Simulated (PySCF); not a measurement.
# Cost of excited-state runs on `C(#C)C#CC#C`, C$_{6}$H$_{2}$

Atoms are numbered as in `[CH:1]#[C:2][C:3]#[C:4][C:5]#[CH:6]`. Each H is labelled by its parent atom.

PySCF with density fitting, on 1 thread of an Intel Xeon Platinum 8488C, shared host. Command: `OMP_NUM_THREADS=1 python excited_run.py task.json out`

(1) How long does each of these runs take, and how much memory?
- vibronic structure, BLYP/def2-SV(P); full response
- vibronic structure, PBE0/6-31G*; full response
- vibronic structure, PBE0/6-31G*; full response; grid level 3; 1 bright states

Answers

(1) 
| run | level | basis functions | wall time | peak memory (GiB) |
| --- | --- | --- | --- | --- |
| vibronic structure | BLYP/def2-SV(P) | 88 | 5.9 s | 0.46 |
| vibronic structure | PBE0/6-31G* | 88 | 5.6 s | 0.44 |
| vibronic structure | PBE0/6-31G* | 88 | 12 s | 0.55 |

Times from a shared host are rough.
